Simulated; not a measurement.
HgS (P3₂21, No. 154), treated with PBE+SOC (PAW).

Settings: plane-wave cutoff 520 eV, 12×12×4 k mesh (along the axes of the cell as run), Fermi–Dirac smearing 0.01 eV, PAW data made under PBE.

On both sides of the equilibrium volume: at 27.717 Å³/atom the pressure is 0.15 GPa and the direct gap at Γ 1.916 eV; at 28.848 Å³/atom they are -0.11 GPa and 2.012 eV. The fitted bulk modulus is 6.60 GPa.

### Question
Work out the volume deformation potential of this gap and its pressure coefficient, in two ways.

### Answer
a_V = dE_g/d ln V = (2.012 − 1.916)/ln(28.848/27.717) = 2.40 eV. Since dP = −B d ln V, dE_g/dP = −a_V/B = -364 meV/GPa. Straight from the pressures: (1.916 − 2.012)/(0.15 − (-0.11)) = -369 meV/GPa. At this level and over this range the gap at Γ narrows under pressure.

Note: the cell is over a tenth larger than the published one in volume, since PBE without a dispersion correction binds the helical Hg–S chains of cinnabar too weakly to each other, which also makes the crystal too soft; the bulk modulus comes from volumes at which shape and atoms were relaxed.

The program is a quantum-chemistry and plane-wave code.
